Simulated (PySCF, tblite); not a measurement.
# H₃NO: bond homolysis

Wanted: bond homolysis for H₃NO (`NO`).

Computed with tblite 0.8.0 and PySCF 2.14.0 and routines of our own; the level stands in each step. Atoms count from 0.

### 1 The starting structure

5 atoms, charge 0, multiplicity 1; geometry from: start built from the parent or by distance geometry.

### 2 Relaxing the molecule with GFN2-xTB

The job: settings as JSON, then the geometry in Å.

```
{"job": {"kind": "relax", "xc": "GFN2-xTB", "basis": "xTB"}, "charge": 0, "multiplicity": 1}
N     -0.441300    -0.007400     0.286200
O      0.739700    -0.524200     0.045000
H     -1.155300    -0.604300    -0.182400
H     -0.548500     0.984100    -0.077600
H      1.422700     0.157400    -0.105600
```

The run is started by

```console
> OMP_NUM_THREADS=1 python redox_run.py task.json out
```

One launch serves the whole session: the jobs run in the order shown.

Log:

```text
step      E/eV     max force
  0    -229.10414    6.394
  1    -229.43760    1.916
  2    -229.48518    0.554
  3    -229.49445    0.344
  4    -229.50140    0.371
  5    -229.51349    0.438
  6    -229.52002    0.314
  7    -229.52856    0.421
  8    -229.54273    0.744
  9    -229.56359    0.972
 10    -229.59835    0.972
 11    -229.61536    0.634
 12    -229.63022    0.522
 13    -229.62367    1.335
 14    -229.65026    0.545
 15    -229.66319    0.377
 16    -229.68531    1.228
 17    -229.69894    0.213
 18    -229.70665    0.155
 19    -229.70995    0.632
 20    -229.71328    0.241
 21    -229.71517    0.154
 22    -229.71856    0.130
 23    -229.71933    0.138
 24    -229.72059    0.130
 25    -229.72209    0.111
 26    -229.72315    0.055
 27    -229.72337    0.041
 28    -229.72338    0.039
 29    -229.72341    0.020
 30    -229.72342    0.009
```

Step by step: (the energy doesn't fall at every step)

```csv
step,energy from step 0 (eV),largest force (eV/Å)
0,0.0000,6.3938
1,-0.3335,1.9163
2,-0.3810,0.5536
3,-0.3903,0.3441
4,-0.3973,0.3706
5,-0.4093,0.4376
6,-0.4159,0.3144
7,-0.4244,0.4207
8,-0.4386,0.7438
9,-0.4595,0.9723
10,-0.4942,0.9716
11,-0.5112,0.6342
12,-0.5261,0.5220
13,-0.5195,1.3347
14,-0.5461,0.5448
15,-0.5590,0.3768
16,-0.5812,1.2278
17,-0.5948,0.2130
18,-0.6025,0.1548
19,-0.6058,0.6321
20,-0.6091,0.2411
21,-0.6110,0.1537
22,-0.6144,0.1301
23,-0.6152,0.1379
24,-0.6164,0.1298
25,-0.6180,0.1114
26,-0.6190,0.0547
27,-0.6192,0.0410
28,-0.6192,0.0394
29,-0.6193,0.0196
30,-0.6193,0.0090
```

Distances of close pairs at the start and the end, largest changes first:

```csv
bond,before (Å),after (Å),change (Å)
N0–O1,1.311,1.432,+0.120
N0–H3,1.062,1.020,-0.042
N0–H2,1.042,1.020,-0.022
O1–H4,0.977,0.967,-0.010
```

The end geometry stands in the next job.

### 3 Vibrational analysis with GFN2-xTB

The job: settings as JSON, then the geometry in Å.

```
{"job": {"kind": "ir", "xc": "GFN2-xTB", "basis": "xTB"}, "charge": 0, "multiplicity": 1}
N     -0.419256     0.150564     0.244089
O      0.799454    -0.255569    -0.387822
H     -1.060642    -0.634696     0.135037
H     -0.779405     0.918297    -0.322045
H      1.477093    -0.172890     0.296371
```

Log:

```text
mode    cm-1     km/mol
  1     248.9    229.38
  2    1039.3     37.32
  3    1117.3    158.52
  4    1216.8      0.01
  5    1286.9     38.15
  6    1527.6     27.03
  7    3312.0      5.04
  8    3345.2      4.51
  9    3506.2     22.26
ZPE 99.291  H(298)-E 110.716  G(298)-E 39.763 kJ/mol  S 237.98 J/(mol K)
```

The strongest bands and the atoms that carry them (share of the mass-weighted mode):

```csv
cm⁻¹,km/mol,atoms
249,229.4,"H4 65 %, H2 15 %, H3 15 %"
1039,37.3,"N0 51 %, O1 28 %"
1117,158.5,"H2 28 %, H3 28 %, O1 23 %, H4 12 %"
1287,38.1,H4 73 %
1528,27.0,"H2 46 %, H3 46 %"
3312,5.0,"H2 50 %, H3 46 %"
3345,4.5,"H3 48 %, H2 44 %"
3506,22.3,H4 94 %
```

### 4 Relaxing the molecule at PBE0-D3(BJ)/def2-SVP

The job: settings as JSON, then the geometry in Å.

```
{"job": {"xc": "PBE0", "basis": "def2-SVP", "d3": "d3bj", "grid": 1, "kind": "geom"}, "charge": 0, "multiplicity": 1}
N     -0.419256     0.150564     0.244089
O      0.799454    -0.255569    -0.387822
H     -1.060642    -0.634696     0.135037
H     -0.779405     0.918297    -0.322045
H      1.477093    -0.172890     0.296371
```

Log:

```text
step   0  E = -131.46699372  max force = 0.018224
step   1  E = -131.45839626  max force = 0.046022
step   2  E = -131.46570057  max force = 0.022169
step   3  E = -131.46756444  max force = 0.005111
step   4  E = -131.46773833  max force = 0.002145
step   5  E = -131.46777422  max force = 0.000396
step   6  E = -131.46777552  max force = 0.000144
optimisation converged
```

Wall time 2.7 s (1 thread of Arm Neoverse V2, shared host).

Relaxation path: (the energy doesn't fall at every step)

```csv
step,energy from step 0 (eV),largest force component (eV/Å)
0,0.0000,0.9371
1,0.2339,2.3665
2,0.0352,1.1400
3,-0.0155,0.2628
4,-0.0203,0.1103
5,-0.0212,0.0204
6,-0.0213,0.0074
```

Close pairs (by a distance rule), those that changed most:

```csv
bond,before (Å),after (Å),change (Å)
N0–O1,1.432,1.411,-0.021
O1–H4,0.967,0.963,-0.004
N0–H2,1.020,1.022,+0.003
N0–H3,1.020,1.022,+0.002
```

The next job starts from the end point, and lists it.

```csv
at the end point,value
point group (found at 0.08 Å tolerance),Cs
"rotational constants (GHz, main isotopes)","193.5, 26.323, 26.272"
dipole moment (D),0.57
```

### 5 Harmonic vibrations (H3NO): PBE0-D3(BJ)/def2-SVP

The job: settings as JSON, then the geometry in Å.

```
{"job": {"xc": "PBE0", "basis": "def2-SVP", "d3": "d3bj", "grid": 2, "kind": "hessian"}, "charge": 0, "multiplicity": 1}
N      0.420350    -0.252160     0.116593
O     -0.755648     0.488198    -0.126233
H      1.088257     0.072878    -0.585842
H      0.192548    -1.208464    -0.163257
H     -0.928826     0.904532     0.724419
```

Log:

```text
coarse grid: 4008 points
cycle   1  E = -131.4007067245  dE =  1.071e-01  |g| = 5.084e-01  |ddm| = 2.043e+00
cycle   2  E = -131.3731612020  dE =  2.755e-02  |g| = 6.460e-01  |ddm| = 7.930e-01
cycle   3  E = -131.4491586016  dE = -7.600e-02  |g| = 7.126e-02  |ddm| = 4.621e-01
cycle   4  E = -131.4500056671  dE = -8.471e-04  |g| = 2.636e-02  |ddm| = 6.014e-02
cycle   5  E = -131.4501488014  dE = -1.431e-04  |g| = 3.416e-03  |ddm| = 2.105e-02
cycle   6  E = -131.4501511286  dE = -2.327e-06  |g| = 3.031e-04  |ddm| = 2.663e-03
final grid: 38320 points
cycle   7  E = -131.4677693583  dE = -7.154e-06  |g| = 6.593e-03  |ddm| = 1.118e-02
cycle   8  E = -131.4677588779  dE =  1.048e-05  |g| = 9.942e-03  |ddm| = 1.071e-02
cycle   9  E = -131.4677779436  dE = -1.907e-05  |g| = 4.337e-04  |ddm| = 6.361e-03
cycle  10  E = -131.4677779799  dE = -3.625e-08  |g| = 9.139e-05  |ddm| = 3.855e-04
cycle  11  E = -131.4677779815  dE = -1.658e-09  |g| = 9.122e-06  |ddm| = 6.850e-05
cycle  12  E = -131.4677779816  dE = -2.049e-11  |g| = 1.683e-06  |ddm| = 1.222e-05
converged SCF energy = -131.4677779816

mode    cm-1
  1     423.9
  2     995.6
  3    1149.7
  4    1354.5
  5    1409.5
  6    1670.1
  7    3473.1
  8    3554.6
  9    3869.7
ZPE 107.069  H(298)-E 117.939  G(298)-E 48.159 kJ/mol  S 234.04 J/(mol K)
```

Wall time 6.6 s (1 thread of Arm Neoverse V2, shared host).

Zero-point energy 107.07 kJ/mol (xTB gave 99.29).

### 6 Single point (H3NO): wB97X-D3(BJ)/def2-TZVP

Geometry: PBE0-D3(BJ)/def2-SVP.

The job: settings as JSON, then the geometry in Å.

```
{"job": {"kind": "sp", "xc": "wB97X", "basis": "def2-TZVP", "d3": "d3bj", "grid": 2}, "charge": 0, "multiplicity": 1}
N      0.420350    -0.252160     0.116593
O     -0.755648     0.488198    -0.126233
H      1.088257     0.072878    -0.585842
H      0.192548    -1.208464    -0.163257
H     -0.928826     0.904532     0.724419
```

Log:

```text
coarse grid: 4008 points
cycle   1  E = -131.7593379434  dE =  5.099e-02  |g| = 5.034e-01  |ddm| = 1.465e+00
cycle   2  E = -131.7698385667  dE = -1.050e-02  |g| = 4.902e-01  |ddm| = 4.952e-01
cycle   3  E = -131.8072448809  dE = -3.741e-02  |g| = 5.683e-02  |ddm| = 2.195e-01
cycle   4  E = -131.8077793419  dE = -5.345e-04  |g| = 1.338e-02  |ddm| = 3.217e-02
cycle   5  E = -131.8078211146  dE = -4.177e-05  |g| = 6.283e-03  |ddm| = 1.579e-02
cycle   6  E = -131.8078313398  dE = -1.023e-05  |g| = 9.552e-04  |ddm| = 6.935e-03
cycle   7  E = -131.8078320075  dE = -6.677e-07  |g| = 2.594e-04  |ddm| = 3.144e-03
final grid: 38320 points
cycle   8  E = -131.8047091219  dE = -1.900e-05  |g| = 3.261e-03  |ddm| = 9.697e-03
cycle   9  E = -131.8047090819  dE =  3.999e-08  |g| = 3.494e-03  |ddm| = 2.838e-03
cycle  10  E = -131.8047110506  dE = -1.969e-06  |g| = 2.381e-04  |ddm| = 1.425e-03
cycle  11  E = -131.8047110773  dE = -2.664e-08  |g| = 1.202e-04  |ddm| = 3.983e-04
cycle  12  E = -131.8047110819  dE = -4.600e-09  |g| = 4.143e-05  |ddm| = 1.498e-04
converged SCF energy = -131.8047110819
```

Run time: 0.83 s. Hardware: 1 thread of Arm Neoverse V2, shared host.

### 7 Optimising the geometry with GFN2-xTB

This step treats NH₂ radical, labelled `[NH2]` (the label fixes atoms and charge, not where charge and spin sit).

The job: settings as JSON, then the geometry in Å.

```
{"job": {"kind": "relax", "xc": "GFN2-xTB", "basis": "xTB"}, "charge": 0, "multiplicity": 2}
N      0.436600    -0.258300     0.111300
H      1.077500     0.081500    -0.608900
H      0.210000    -1.216100    -0.160100
```

Log:

```text
step      E/eV     max force
  0    -103.63590    0.549
  1    -103.64037    0.212
  2    -103.64325    0.224
  3    -103.64557    0.149
  4    -103.64610    0.046
  5    -103.64614    0.009
```

The steps of the relaxation:

```csv
step,energy from step 0 (eV),largest force (eV/Å)
0,0.0000,0.5486
1,-0.0045,0.2118
2,-0.0073,0.2235
3,-0.0097,0.1492
4,-0.0102,0.0464
5,-0.0102,0.0094
```

Distances of close pairs at the start and the end, largest changes first:

```csv
bond,before (Å),after (Å),change (Å)
N0–H1,1.022,1.014,-0.008
N0–H2,1.021,1.014,-0.007
```

The end geometry stands in the next job.

### 8 Harmonic vibrations with GFN2-xTB

The job: settings as JSON, then the geometry in Å.

```
{"job": {"kind": "ir", "xc": "GFN2-xTB", "basis": "xTB"}, "charge": 0, "multiplicity": 2}
N      0.445170    -0.270389     0.091215
H      1.082799     0.102071    -0.603639
H      0.196148    -1.224504    -0.145188
```

Log:

```text
mode    cm-1     km/mol
  1    1297.4    120.75
  2    3362.7      2.18
  3    3447.3      4.78
ZPE 48.493  H(298)-E 58.438  G(298)-E 0.548 kJ/mol  S 194.17 J/(mol K)
```

The strongest bands and the atoms that carry them (share of the mass-weighted mode):

```csv
cm⁻¹,km/mol,atoms
1297,120.8,"H1 45 %, H2 45 %"
3363,2.2,"H2 49 %, H1 48 %"
3447,4.8,"H1 46 %, H2 45 %"
```

### 9 Optimising the geometry at PBE0-D3(BJ)/def2-SVP

This step treats NH₂ radical, labelled `[NH2]` (the label fixes atoms and charge, not where charge and spin sit).

The job: settings as JSON, then the geometry in Å.

```
{"job": {"xc": "PBE0", "basis": "def2-SVP", "d3": "d3bj", "grid": 1, "kind": "geom"}, "charge": 0, "multiplicity": 2}
N      0.445170    -0.270389     0.091215
H      1.082799     0.102071    -0.603639
H      0.196148    -1.224504    -0.145188
```

Log:

```text
step   0  E = -55.76253350  max force = 0.025225
step   1  E = -55.76437256  max force = 0.007102
step   2  E = -55.76453479  max force = 0.000342
step   3  E = -55.76453576  max force = 0.000032
optimisation converged
```

Run time: 0.63 s. Hardware: 1 thread of Arm Neoverse V2, shared host.

The steps of the relaxation:

```csv
step,energy from step 0 (eV),largest force component (eV/Å)
0,0.0000,1.2971
1,-0.0500,0.3652
2,-0.0545,0.0176
3,-0.0545,0.0016
```

Distances of close pairs at the start and the end, largest changes first:

```csv
bond,before (Å),after (Å),change (Å)
N0–H1,1.014,1.034,+0.020
N0–H2,1.014,1.034,+0.020
```

The end geometry stands in the next job.

```csv
at the end point,value
point group (found at 0.08 Å tolerance),C2v
"rotational constants (GHz, main isotopes)","668.3, 391.7, 247.0"
dipole moment (D),1.95
⟨S²⟩,0.753
```

### 10 Harmonic vibrations (NH₂ radical): PBE0-D3(BJ)/def2-SVP

The job: settings as JSON, then the geometry in Å.

```
{"job": {"xc": "PBE0", "basis": "def2-SVP", "d3": "d3bj", "grid": 2, "kind": "hessian"}, "charge": 0, "multiplicity": 2}
N      0.426006    -0.239901     0.129773
H      1.072239     0.070023    -0.615573
H      0.218361    -1.207581    -0.169752
```

Log:

```text
coarse grid: 2304 points
cycle   1  E = -55.7524736871  dE = -1.600e-01  |g| = 1.343e-01  |ddm| = 1.042e+00
cycle   2  E = -55.7573916842  dE = -4.918e-03  |g| = 9.800e-02  |ddm| = 2.205e-01
cycle   3  E = -55.7616241047  dE = -4.232e-03  |g| = 2.364e-02  |ddm| = 1.092e-01
cycle   4  E = -55.7619026116  dE = -2.785e-04  |g| = 3.929e-03  |ddm| = 2.340e-02
cycle   5  E = -55.7619156740  dE = -1.306e-05  |g| = 8.695e-04  |ddm| = 4.973e-03
cycle   6  E = -55.7619169593  dE = -1.285e-06  |g| = 1.424e-04  |ddm| = 2.190e-03
final grid: 21736 points
cycle   7  E = -55.7645352913  dE = -4.109e-06  |g| = 2.578e-03  |ddm| = 4.884e-03
cycle   8  E = -55.7645348616  dE =  4.297e-07  |g| = 2.778e-03  |ddm| = 4.843e-03
cycle   9  E = -55.7645384528  dE = -3.591e-06  |g| = 4.995e-05  |ddm| = 2.522e-03
cycle  10  E = -55.7645384559  dE = -3.148e-09  |g| = 2.075e-05  |ddm| = 9.361e-05
cycle  11  E = -55.7645384566  dE = -7.308e-10  |g| = 5.256e-06  |ddm| = 5.594e-05
cycle  12  E = -55.7645384567  dE = -5.457e-11  |g| = 9.093e-07  |ddm| = 1.728e-05
converged SCF energy = -55.7645384567

mode    cm-1
  1    1530.9
  2    3385.5
  3    3476.2
ZPE 50.199  H(298)-E 60.126  G(298)-E 2.020 kJ/mol  S 194.89 J/(mol K)
```

Wall time 2.1 s (1 thread of Arm Neoverse V2, shared host).

Zero-point energy 50.20 kJ/mol (xTB gave 48.49).

### 11 Single point (NH2 radical): wB97X-D3(BJ)/def2-TZVP

Geometry: PBE0-D3(BJ)/def2-SVP.

The job: settings as JSON, then the geometry in Å.

```
{"job": {"kind": "sp", "xc": "wB97X", "basis": "def2-TZVP", "d3": "d3bj", "grid": 2}, "charge": 0, "multiplicity": 2}
N      0.426006    -0.239901     0.129773
H      1.072239     0.070023    -0.615573
H      0.218361    -1.207581    -0.169752
```

Log:

```text
coarse grid: 2304 points
cycle   1  E = -55.9113538273  dE = -2.401e-01  |g| = 1.432e-01  |ddm| = 7.352e-01
cycle   2  E = -55.9212696108  dE = -9.916e-03  |g| = 4.808e-02  |ddm| = 1.163e-01
cycle   3  E = -55.9221048518  dE = -8.352e-04  |g| = 1.716e-02  |ddm| = 2.867e-02
cycle   4  E = -55.9222416098  dE = -1.368e-04  |g| = 5.463e-03  |ddm| = 1.344e-02
cycle   5  E = -55.9222652727  dE = -2.366e-05  |g| = 1.255e-03  |ddm| = 5.481e-03
cycle   6  E = -55.9222679225  dE = -2.650e-06  |g| = 2.751e-04  |ddm| = 2.427e-03
final grid: 21736 points
cycle   7  E = -55.9174612226  dE = -1.126e-05  |g| = 1.071e-03  |ddm| = 4.579e-03
cycle   8  E = -55.9174617428  dE = -5.202e-07  |g| = 6.555e-04  |ddm| = 1.024e-03
cycle   9  E = -55.9174619295  dE = -1.867e-07  |g| = 1.834e-04  |ddm| = 3.972e-04
cycle  10  E = -55.9174619708  dE = -4.136e-08  |g| = 5.639e-05  |ddm| = 2.619e-04
cycle  11  E = -55.9174619770  dE = -6.137e-09  |g| = 1.487e-05  |ddm| = 1.300e-04
converged SCF energy = -55.9174619770
```

Run time: 0.39 s. Hardware: 1 thread of Arm Neoverse V2, shared host.

### 12 Geometry optimisation with GFN2-xTB

This step treats H2NO radical, labelled `N[O]` (the label fixes atoms and charge, not where charge and spin sit).

The job: settings as JSON, then the geometry in Å.

```
{"job": {"kind": "relax", "xc": "GFN2-xTB", "basis": "xTB"}, "charge": 0, "multiplicity": 2}
N      0.436600    -0.258300     0.111300
O     -0.766400     0.496900    -0.149200
H      1.105700     0.065300    -0.582700
H      0.190100    -1.193800    -0.183900
```

Log:

```text
step      E/eV     max force
  0    -213.63094    5.219
  1    -214.10687    2.261
  2    -214.20210    1.897
  3    -214.28902    1.078
  4    -214.35367    0.265
  5    -214.35750    0.155
  6    -214.35966    0.093
  7    -214.36015    0.026
  8    -214.36021    0.018
  9    -214.36022    0.016
 10    -214.36023    0.008
```

The steps of the relaxation:

```csv
step,energy from step 0 (eV),largest force (eV/Å)
0,0.0000,5.2193
1,-0.4759,2.2611
2,-0.5712,1.8974
3,-0.6581,1.0781
4,-0.7227,0.2651
5,-0.7266,0.1547
6,-0.7287,0.0927
7,-0.7292,0.0262
8,-0.7293,0.0184
9,-0.7293,0.0157
10,-0.7293,0.0079
```

Close pairs (by a distance rule), those that changed most:

```csv
bond,before (Å),after (Å),change (Å)
N0–O1,1.444,1.277,-0.167
N0–H3,1.011,1.017,+0.005
N0–H2,1.017,1.017,-0.000
```

The end geometry stands in the next job.

### 13 Harmonic vibrations with GFN2-xTB

The job: settings as JSON, then the geometry in Å.

```
{"job": {"kind": "ir", "xc": "GFN2-xTB", "basis": "xTB"}, "charge": 0, "multiplicity": 2}
N      0.319512    -0.253095    -0.121074
O     -0.712996     0.497083    -0.069867
H      1.172493     0.126884    -0.523598
H      0.186967    -1.260875    -0.089907
```

Log:

```text
mode    cm-1     km/mol
  1     389.6    191.17
  2    1173.8      0.74
  3    1398.6     21.92
  4    1442.9      6.82
  5    3262.3      1.88
  6    3298.1      0.63
ZPE 65.587  H(298)-E 76.427  G(298)-E 6.164 kJ/mol  S 235.66 J/(mol K)
```

The strongest bands and the atoms that carry them (share of the mass-weighted mode):

```csv
cm⁻¹,km/mol,atoms
390,191.2,"H3 39 %, H2 39 %, N0 21 %"
1174,0.7,"H3 40 %, H2 40 %, N0 15 %"
1399,21.9,"O1 50 %, N0 44 %"
1443,6.8,"H2 45 %, H3 45 %"
3262,1.9,"H3 50 %, H2 48 %"
3298,0.6,"H2 47 %, H3 44 %"
```

### 14 Geometry optimisation at PBE0-D3(BJ)/def2-SVP

This step treats H₂NO radical, labelled `N[O]` (the label fixes atoms and charge, not where charge and spin sit).

The job: settings as JSON, then the geometry in Å.

```
{"job": {"xc": "PBE0", "basis": "def2-SVP", "d3": "d3bj", "grid": 1, "kind": "geom"}, "charge": 0, "multiplicity": 2}
N      0.319512    -0.253095    -0.121074
O     -0.712996     0.497083    -0.069867
H      1.172493     0.126884    -0.523598
H      0.186967    -1.260875    -0.089907
```

Log:

```text
step   0  E = -130.84786688  max force = 0.021874
step   1  E = -130.84662133  max force = 0.018687
step   2  E = -130.84830864  max force = 0.006101
step   3  E = -130.84843455  max force = 0.001219
step   4  E = -130.84843798  max force = 0.000343
optimisation converged
```

Wall time 2.2 s (1 thread of Arm Neoverse V2, shared host).

Relaxation path: (the energy doesn't fall at every step)

```csv
step,energy from step 0 (eV),largest force component (eV/Å)
0,0.0000,1.1248
1,0.0339,0.9609
2,-0.0120,0.3137
3,-0.0154,0.0627
4,-0.0155,0.0176
```

Close pairs (by a distance rule), those that changed most:

```csv
bond,before (Å),after (Å),change (Å)
N0–O1,1.277,1.258,-0.020
N0–H2,1.017,1.023,+0.006
N0–H3,1.017,1.023,+0.006
```

The end geometry stands in the next job.

```csv
at the end point,value
"rotational constants (GHz, main isotopes)","323.6, 34.872, 31.515"
dipole moment (D),3.05
⟨S²⟩,0.753
```

### 15 Harmonic vibrations (H2NO radical, N[O]): PBE0-D3(BJ)/def2-SVP

The job: settings as JSON, then the geometry in Å.

```
{"job": {"xc": "PBE0", "basis": "def2-SVP", "d3": "d3bj", "grid": 2, "kind": "hessian"}, "charge": 0, "multiplicity": 2}
N      0.247286    -0.245722    -0.263373
O     -0.437524     0.476192     0.505521
H      1.069645     0.134561    -0.737940
H      0.086284    -1.254703    -0.308708
```

Log:

```text
coarse grid: 3392 points
cycle   1  E = -130.7196096961  dE =  2.647e-01  |g| = 4.992e-01  |ddm| = 1.427e+00
cycle   2  E = -130.5105193013  dE =  2.091e-01  |g| = 9.040e-01  |ddm| = 1.126e+00
cycle   3  E = -130.8283002672  dE = -3.178e-01  |g| = 4.515e-02  |ddm| = 7.362e-01
cycle   4  E = -130.8291416747  dE = -8.414e-04  |g| = 3.628e-02  |ddm| = 6.995e-02
cycle   5  E = -130.8296707824  dE = -5.291e-04  |g| = 1.179e-02  |ddm| = 2.460e-02
cycle   6  E = -130.8297460065  dE = -7.522e-05  |g| = 4.001e-03  |ddm| = 1.245e-02
cycle   7  E = -130.8297565728  dE = -1.057e-05  |g| = 3.099e-04  |ddm| = 6.453e-03
cycle   8  E = -130.8297566700  dE = -9.724e-08  |g| = 7.103e-05  |ddm| = 5.493e-04
final grid: 32944 points
cycle   9  E = -130.8484156228  dE = -3.009e-06  |g| = 5.441e-03  |ddm| = 7.899e-03
cycle  10  E = -130.8483922778  dE =  2.335e-05  |g| = 9.709e-03  |ddm| = 9.097e-03
cycle  11  E = -130.8484271619  dE = -3.488e-05  |g| = 2.719e-04  |ddm| = 5.992e-03
cycle  12  E = -130.8484271969  dE = -3.504e-08  |g| = 1.596e-04  |ddm| = 2.989e-04
cycle  13  E = -130.8484272101  dE = -1.317e-08  |g| = 5.577e-05  |ddm| = 1.625e-04
cycle  14  E = -130.8484272121  dE = -2.030e-09  |g| = 6.746e-06  |ddm| = 8.331e-05
cycle  15  E = -130.8484272122  dE = -6.207e-11  |g| = 1.389e-06  |ddm| = 1.681e-05
converged SCF energy = -130.8484272122

mode    cm-1
  1      61.2
  2    1282.0
  3    1486.7
  4    1661.5
  5    3429.0
  6    3556.4
ZPE 68.647  H(298)-E 80.745  G(298)-E 7.516 kJ/mol  S 245.61 J/(mol K)
```

Wall time 7.8 s (1 thread of Arm Neoverse V2, shared host).

Zero-point energy 68.65 kJ/mol (xTB gave 65.59).

### 16 Single point (H₂NO radical, N[O]): wB97X-D3(BJ)/def2-TZVP

Geometry: PBE0-D3(BJ)/def2-SVP.

The job: settings as JSON, then the geometry in Å.

```
{"job": {"kind": "sp", "xc": "wB97X", "basis": "def2-TZVP", "d3": "d3bj", "grid": 2}, "charge": 0, "multiplicity": 2}
N      0.247286    -0.245722    -0.263373
O     -0.437524     0.476192     0.505521
H      1.069645     0.134561    -0.737940
H      0.086284    -1.254703    -0.308708
```

Log:

```text
coarse grid: 3392 points
cycle   1  E = -131.0552315619  dE =  2.257e-01  |g| = 5.320e-01  |ddm| = 1.041e+00
cycle   2  E = -130.9970818682  dE =  5.815e-02  |g| = 7.295e-01  |ddm| = 6.429e-01
cycle   3  E = -131.1737648791  dE = -1.767e-01  |g| = 3.951e-02  |ddm| = 3.344e-01
cycle   4  E = -131.1750354268  dE = -1.271e-03  |g| = 1.992e-02  |ddm| = 3.784e-02
cycle   5  E = -131.1755110953  dE = -4.757e-04  |g| = 9.180e-03  |ddm| = 2.292e-02
cycle   6  E = -131.1756599365  dE = -1.488e-04  |g| = 4.632e-03  |ddm| = 1.599e-02
cycle   7  E = -131.1756917821  dE = -3.185e-05  |g| = 1.113e-03  |ddm| = 8.560e-03
cycle   8  E = -131.1756934161  dE = -1.634e-06  |g| = 2.257e-04  |ddm| = 2.038e-03
final grid: 32944 points
cycle   9  E = -131.1739457519  dE = -1.490e-05  |g| = 3.030e-03  |ddm| = 5.980e-03
cycle  10  E = -131.1739444286  dE =  1.323e-06  |g| = 3.730e-03  |ddm| = 2.678e-03
cycle  11  E = -131.1739488292  dE = -4.401e-06  |g| = 1.256e-04  |ddm| = 1.513e-03
cycle  12  E = -131.1739488505  dE = -2.132e-08  |g| = 5.512e-05  |ddm| = 1.991e-04
cycle  13  E = -131.1739488536  dE = -3.111e-09  |g| = 1.470e-05  |ddm| = 7.960e-05
converged SCF energy = -131.1739488536
```

Run time: 1.1 s. Hardware: 1 thread of Arm Neoverse V2, shared host.

[end of part 1 of 3]
